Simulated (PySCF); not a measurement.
Match the calculated data to a structure.

All candidates are C5H7Cl.

- Rotational structure: rotational constants A, B, C: 7.214, 1.896, 1.553 GHz [PBE0-D3(BJ)/def2-SVP]
- Valence photoelectron: vertical ionisation energy: 8.84 eV [ΔSCF B3LYP/def2-SVPD]
- 13C NMR: chemical shifts (computed TMS as zero) by class: 153.7 (1 C), 138.2 (1 C), 43.3 (1 C), 36.5 (1 C), 27.9 (1 C) ppm [GIAO B3LYP/pcSseg-2]
- NMR, other nuclei: isotropic shieldings of nuclei other than C and H, by class: 722 (1 Cl) ppm [GIAO B3LYP/pcSseg-2]
- Triplet: lowest triplet excitation (Tamm–Dancoff): 4.05 eV [TDA B3LYP/def2-SVPD]
- Polarisability: 72.5 au [B3LYP/def2-SVPD]
- XPS: Cl2p3/2 206.1, C1s 290.2, C1s 290.8, C1s 290.9, C1s 291.0, C1s 291.6, Cl1s 2828.7 eV [ΔSCF SCAN, pcX-2 on the ionised atom, pcseg-1 elsewhere, spin-free X2C, 2p3/2 from a spin–orbit splitting computed afterwards within the 2p shell]

Gas-phase values; electronic properties from PySCF, density fitting. Levels stand in brackets. Isolated species at its PBE0-D3(BJ)/def2-SVP geometry (one conformer only). Each NMR value is the plain mean over a class of atoms that symmetry, rotation or inversion makes alike.

Question: Which candidate is it?
A. `ClC1=CCCC1`
B. `C=C(Cl)/C=C\C`
C. `C[C@]1(Cl)C=CC1`

Answer: A. It is `ClC1=CCCC1`. Numbering: `[Cl:1][C:2]1=[CH:3][CH2:4][CH2:5][CH2:6]1`. Its formula, C5H7Cl, gives 2 degrees of unsaturation: 1 ring and 1 π bond in the structure found. 5 carbons fall into 5 classes; from least to most shielded: vinylic C–Cl carbon [C2] (153.7 ppm), alkene CH carbon [C3] (138.2 ppm), allylic carbon [C6] (43.3 ppm), allylic carbon [C4] (36.5 ppm), ring CH2 carbon [C5] (27.9 ppm). The other shieldings belong to: 722 ppm, vinyl chlorine [Cl1]. The core levels belong to: Cl2p3/2 206.1 eV, vinyl chlorine [Cl1]; C1s 290.2 eV, alkene CH carbon [C3]; C1s 290.8 eV, ring CH2 carbon [C5]; C1s 290.9 eV, allylic carbon [C4]; C1s 291.0 eV, allylic carbon [C6]; C1s 291.6 eV, vinylic C–Cl carbon [C2]; Cl1s 2828.7 eV, vinyl chlorine [Cl1]. The hole state at 291.6 eV has ⟨S²⟩ = 0.82 against 0.75, so that value is less sure. The first electron is taken from the HOMO, whose largest Löwdin shares are 0.28 on the alkene CH carbon, 0.26 on the vinylic C–Cl carbon, 0.21 on the vinyl chlorine and 0.08 on an allylic carbon. The optimised geometry has point group C1 and is an asymmetric top.

The others, at the same levels:
- `C[C@]1(Cl)C=CC1` fails: its computed vertical ionisation energy is 9.60 eV (against 8.84 eV), rotational constant A is 4.485 GHz (against 7.214 GHz) and smallest rotational constant is 2.107 GHz (against 1.553 GHz).
- `C=C(Cl)/C=C\C` fails: its computed static isotropic polarisability is 81.2 au (against 72.5 au) and rotational constant A is 4.228 GHz (against 7.214 GHz).

Each candidate is one conformer, not necessarily the lowest. Dipoles, sizes and rotational constants follow the conformer. The torsions of the flexible species, by atom-mapped SMILES:
- `[CH2:1]=[C:2]([Cl:3])/[CH:4]=[CH:5]\[CH3:6]`: C1–C2–C4–C5 -179°

The conformers of `ClC1=CCCC1` aren't listed.

Time and hardware: 8 timed runs behind this (inputs of 13 atoms) took 22 s to 2.4 min of wall time each (median 44 s), on one thread (processor not recorded). For example: TDDFT B3LYP/def2-SVPD (3 runs), 36 s to 2.4 min each; PBE0-D3(BJ)/def2-SVP geometry optimisation (3 runs), 22 to 48 s each; B3LYP/pcSseg-2 NMR shielding, 46 s. The times give a sense of scale, and aren't a controlled comparison.
